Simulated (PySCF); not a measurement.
Gas-phase reaction: 2 C₂HF₃ + C₂H₄ ⇌ 3 CH₂CF₂

Computed with PySCF and rigid-rotor harmonic-oscillator thermochemistry at 1 bar. † marks an energy on the PBE0/def2-TZVP geometry and frequencies. MP2 and CCSD(T) freeze the core. All species are closed-shell singlets. MP2 isn't extrapolated to the basis-set limit; its ΔH°(298 K) is -121.6 kJ in def2-SVP and -118.2 kJ in def2-TZVPP. CCSD(T) isn't extrapolated to the basis-set limit; its ΔH°(298 K) is -110.4 kJ in def2-SVP and -108.8 kJ in def2-TZVPP. The harmonic model lacks anharmonicity and excited electronic states, which grow with temperature; levels with a mode under 35 cm⁻¹ are left out.

ΔH° and ΔS° at 298 K: CCSD(T)/def2-SVP† -110 kJ, -8 J/K; M06-2X/def2-TZVP† -115 kJ, -8 J/K; MP2/def2-TZVPP† -118 kJ, -8 J/K.

Problem. With the heat capacities included, give log10 K (1 bar) at 500, 800, 1000, 1800, 2000 K from CCSD(T)/def2-SVP†, M06-2X/def2-TZVP†, MP2/def2-TZVPP†.

Solution. 
```
T (K)  CCSD(T)/def2-SVP†  M06-2X/def2-TZVP†  MP2/def2-TZVPP†
-----  -----------------  -----------------  ---------------
500                 11.1               11.6             11.9
800                  6.8                7.1              7.3
1000                 5.3                5.6              5.8
1800                 2.8                2.9              3.0
2000                 2.5                2.6              2.7
```
